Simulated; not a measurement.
```yaml
crystal:
  periodic: [false, false, false]
  atoms:
    - {symbol: O, position_ang: [1.713577, 0.224127, 2.398812]}
    - {symbol: C, position_ang: [1.402325, -0.660339, -0.505495]}
    - {symbol: S, position_ang: [-0.852970, -3.983950, 0.062847]}
    - {symbol: S, position_ang: [-0.368437, 1.224218, -3.270315]}
    - {symbol: S, position_ang: [-3.724700, 3.281577, -1.290460]}
    - {symbol: H, position_ang: [-0.530196, 1.060679, 2.592343]}
    - {symbol: H, position_ang: [3.631258, -1.632827, -1.194722]}
    - {symbol: H, position_ang: [0.658766, -5.245738, 1.630581]}
    - {symbol: H, position_ang: [-2.085755, 5.990345, -0.272891]}
basis:
  gaussian: {orbitals: def2-TZVP}
hamiltonian: {xc: {name: B3LYP}, dispersion: d3bjatm}
output: {forces: true}
```

```sh
$ dft run in.yaml --threads 4 --pin off --events-out ev --progress --plain --max-ram 10444MiB
```

Shortened log:

```
Functional definition: B3LYP
1320 factors; their error is unknown
mean field evaluation 1: about -35570.5969 eV, gradient 1.1e2 eV
mean field evaluation 2: about -35056.6006 eV, gradient 3.3e2 eV
mean field evaluation 4: about -35449.5282 eV, gradient 1.3e2 eV
mean field evaluation 8: about -35621.3848 eV, gradient 5.5e0 eV
mean field evaluation 16: about -35622.1763 eV, gradient 8.0e-2 eV
mean field evaluation 32: about -35622.1763 eV, gradient 7.3e-6 eV
mean field -35622.17631792 eV, -1309.0908341053 hartree, gradient 7.3e-6 eV, S^2 0.000000; 10 other end points of the search recorded, 0 dependent functions left out
reference -35622.17675636 eV, -1309.0908502177 hartree; 33, 33 occupied and 164, 164 virtual orbitals, 1320 factors
Total energy: -35622.33425256 eV, -1309.0966380962 hartree
Atom 0 at     1.713577     0.224127     2.398812 Å, force    -2.195096     0.405121    -1.073057 eV/Å
Atom 1 at     1.402325    -0.660339    -0.505495 Å, force     1.419240    -0.430099     0.377962 eV/Å
Atom 2 at    -0.852970    -3.983950     0.062847 Å, force     1.749941    -1.042106     1.569474 eV/Å
Atom 3 at    -0.368437     1.224218    -3.270315 Å, force    -0.165206    -0.003302     0.651114 eV/Å
Atom 4 at    -3.724700     3.281577    -1.290460 Å, force     1.003799     0.654297     0.102533 eV/Å
Atom 5 at    -0.530196     1.060679     2.592343 Å, force     2.114939    -0.796256    -0.212274 eV/Å
Atom 6 at     3.631258    -1.632827    -1.194722 Å, force    -1.799976     0.819590     0.574956 eV/Å
Atom 7 at     0.658766    -5.245738     1.630581 Å, force    -1.570976     1.332240    -1.635245 eV/Å
Atom 8 at    -2.085755     5.990345    -0.272891 Å, force    -0.556665    -0.939485    -0.355464 eV/Å
Dipole moment:    -0.064829    -0.124708    -0.261957 e Å
```

Question: Something in this input is off. What?

Answer: The geometry is stretched to more than twice its size. The run converged. The result belongs to that input, not to the molecule as meant.

B3LYP here is the variant with VWN-RPA as its local correlation; programs differ in this.
